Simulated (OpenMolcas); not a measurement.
**A workflow on B2 (SMILES B#B)**

Aim: the energy (ROHF/pcseg-0), then a single-point energy (CASSCF(8,8)/pcseg-0) of B2. 

The calculation is run with OpenMolcas 26.06.

3 further runs of the same task are left out: 3 set aside as unsound or not needed.

**1. The molecule**

The species is B2 (2 atoms), meant as a triplet with charge 0. SMILES: `B#B`. The B1–B2 distance was set to 1.756 Å, away from the relaxed value.

Bond lengths: B1–B2 1.756 Å.

**2. A single-point energy at ROHF/pcseg-0 (run 1)**

The input, mol.xyz:

```xyz
2

B      0.000000     0.000000    -0.351280
B      0.000000     0.000000     1.405120
```

The input, step1.input:

```
&GATEWAY
 BasLib
 $CurrDir
 Coord
 mol.xyz
 Basis
 pcseg-0
 Group
 NoSym

&SEWARD

&SCF
 UHF
 Spin
 3
 PrOrbitals
 1 1

&RASSCF
 FileOrb
 $Project.UnaOrb
 Spin
 3
 Nactel
 2 0 0
 Inactive
 4
 Ras2
 2
 OutOrbitals
 Canonical
 OrbListing
 Nothing
```

The basis set pcseg-0 is read from a file made from the Basis Set Exchange's data (not shown).

Run with:

```bash
export MOLCAS_MEM=1860
pymolcas step1.input > step1.log
```

What it wrote:

```text
--- Start Module: gateway ---
[...]
--- Stop Module: gateway /rc=_RC_ALL_IS_WELL_ ---
[...]
      Basis functions           18
[...]
--- Start Module: scf ---
[...]
       Convergence after  19 Iterations
[...]
::    Total SCF energy                                -48.9765627444
[...]
      Total spin, S                                     1.0082879961
[...]
--- Stop Module: scf /rc=_RC_ALL_IS_WELL_ ---
--- Start Module: rasscf ---
[...]
      Number of active orbitals                  2
[...]
      Spin quantum number                      1.0
[...]
      Active orbitals                            2
[...]
      Number of CSFs                             1
[...]
      Number of root(s) required                 1
[...]
      Convergence after  9 iterations
[...]
      printout of CI-coefficients larger than  0.05 for root  1
      energy=     -48.970670
      conf/sym  11     Coeff  Weight
             1  uu   1.00000 1.00000
      Natural orbitals and occupation numbers for root  1
      sym 1:   1.000000   1.000000
      ************************************************************************************************************************
      *                                                    Final results                                                     *
[...]
::    RASSCF root number  1 Total energy:    -48.97066988
[...]
      Total electronic charge=   10.000000
      Total            charge=   -0.000000
[...]
      Dipole Moment (debye):
      Origin of the operator (angstrom)=    0.0000    0.0000    0.5269
                   X=  6.0960E-13               Y= -8.3438E-14               Z= -1.3745E-13           Total=  6.3045E-13
      Quadrupole Moment (debye*angstrom):
[...]
--- Stop Module: rasscf /rc=_RC_ALL_IS_WELL_ ---
[...]
```

Wall time 2.5 s (1 thread of Arm Neoverse V1, shared host); peak memory 0.37 GiB.

**3. A single-point energy at CASSCF(8,8)/pcseg-0 (run 2)**

mol.xyz is that of step 2.

The input, step2.inp:

```
* B2 CASSCF

&GATEWAY
 BasLib=$CurrDir
 Coord=mol.xyz
 Basis=pcseg-0
 Group=NoSym

&SEWARD

&RASSCF
 FileOrb=$CurrDir/step1.RasOrb
 Alter=1
 1 2 10
 Spin=3
 Nactel=8 0 0
 Inactive=1
 Ras2=8
 OrbListing=Nothing
 OrbAppear=Compact
```

Run with:

```bash
export MOLCAS_MEM=1860
pymolcas step2.inp > step2.log
```

What it wrote:

```text
--- Start Module: gateway ---

                                              &GATEWAY

                       available to each process: 1.9 GB of memory, 1 thread

 Basis Set     1 Label: B.PCSEG-0
 Basis set is read from library:.
 basistype.tbl is not found

++    Symmetry information:
      ---------------------

                    Character Table for C1

                             E
                    a        1  x, y, xy, Rz, z, xz, Ry, yz, Rx, I
--

++    Basis set information:
      ----------------------

      Basis set label: B.PCSEG-0.........

      Electronic valence basis set:
      ------------------
      Associated Effective Charge   5.000000 au
      Associated Actual Charge      5.000000 au
      Nuclear Model: Point charge

      Shell  nPrim  nBasis  Cartesian Spherical Contaminant
         s       6       3        X
         p       3       2        X
--

++    Molecular structure info:
      -------------------------

                    ************************************************
                    **** Cartesian Coordinates / bohr, angstrom ****
                    ************************************************

[... 54 lines left out ...]
      Nuclear repulsion energy =    7.53212837
[... 70 lines left out ...]
                                         RASSCF iterations: Energy and convergence statistics
[... 5 lines left out ...]
        No convergence in the CI section: MAXJT will be increased to                    36
[... 3 lines left out ...]
 ###    ERROR: Rasscf and CI energies differ.                                ###
[... 5 lines left out ...]
 Severe convergence problems. Maybe the active
[... 12 lines left out ...]
      Note: transformation to natural orbitals
      has been made, which may change the order of the CSFs.

      printout of CI-coefficients larger than  0.05 for root  1
      energy=     -46.537389
      conf/sym  11111111     Coeff  Weight
            17  2220uu00   0.87873 0.77217
            22  222000uu  -0.10124 0.01025
            25  22ud0uu0  -0.12856 0.01653
[... 10 lines of this table left out ...]
           672  2ud0u20u  -0.06750 0.00456

      Natural orbitals and occupation numbers for root  1
      sym 1:   1.999945   1.975280   1.666694   0.311356   0.949244   0.950694   0.075699   0.071089

      ************************************************************************************************************************
      *                                                    Final results                                                     *
      ************************************************************************************************************************

      Average orbitals are written to the RASORB file
 ###############################################################################
 ###    Location: get_dArray                                                 ###
 ###    Data not defined: Last energies                                      ###
 ###############################################################################

--- Stop Module: rasscf /rc=-6 ---

.########################.
.# Non-zero return code #.
.########################.

    Timing: Wall=1.44 User=1.11 System=0.32
```

It took 1.7 s on 1 thread of Arm Neoverse V1, shared host; peak memory 0.37 GiB.

The job stopped with an error part of the way.

**4. What came out**

```
                          quantity                value
 run 1, ROHF/pcseg-0: total energy         -48.97067 Eh
run 1, ROHF/pcseg-0: dipole moment               0.00 D
        run 2, CASSCF(8,8)/pcseg-0  no result (stopped)
```

**Reading.** 1 of the 2 runs did not end normally.
